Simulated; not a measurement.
Chalcopyrite CdSnP2 was calculated with rVV10 (plane waves, PAW).

Run with plane-wave cutoff 520 eV, 8×8×8 k mesh, Fermi–Dirac smearing 0.01 eV, scalar-relativistic PAW data made under PBE.

Energies at three volumes about the minimum:

| V (Å³/atom) | E − E_lowest (meV/atom) |
|---|---|
| 25.950 | 1.96 |
| 26.479 | 0.00 |
| 27.009 | 1.77 |

Task: Fit a parabola by hand: where is the minimum, and what is the bulk modulus?

Result: Slopes: (0.00 − 1.96)/(26.479 − 25.950) = -3.705 and (1.77 − 0.00)/(27.009 − 26.479) = 3.340 meV/Å³. Curvature E″ = 2 × (3.340 − (-3.705))/(27.009 − 25.950) = 13.305 meV/Å⁶. From the middle of the first interval, the slope vanishes at V0 = 26.2145 − (-3.705)/13.305 = 26.493 Å³/atom. B = V0 E″ = 26.493 × 13.305 meV/Å³ × 0.1602 GPa per meV/Å³ = 56.5 GPa. The full Birch–Murnaghan fit to all volumes gives V0 = 26.483 Å³/atom and B0 = 56.5 GPa.

Shape and atoms are relaxed at each volume.

Note: the relaxation could not lower the start's symmetry, so the cell can be a saddle point above a distorted one; the bulk modulus comes from volumes at which shape and atoms were relaxed.
